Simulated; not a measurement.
Spectroscopic constants of SiO, closed-shell singlet (the spin of the measured ground state).

D_e counts from the fitted minimum to each atom's lowest state at the same level, without counterpoise. The singlet is restricted.

Frozen-core correlation.

Programs: an electronic-structure code with Gaussian orbitals. Each number belongs to the level named beside it.

Task: Estimate the bond energy D_e that wB97M-V/def2-TZVPP returns for this input.

Result: 192.4 kcal/mol

Task: Predict the bond energy D_e from r2SCAN/def2-TZVPP.

Result: 187.3 kcal/mol

Task: Give the bond energy D_e at the level CCSD(T)/def2-QZVPP.

Result: 188.0 kcal/mol
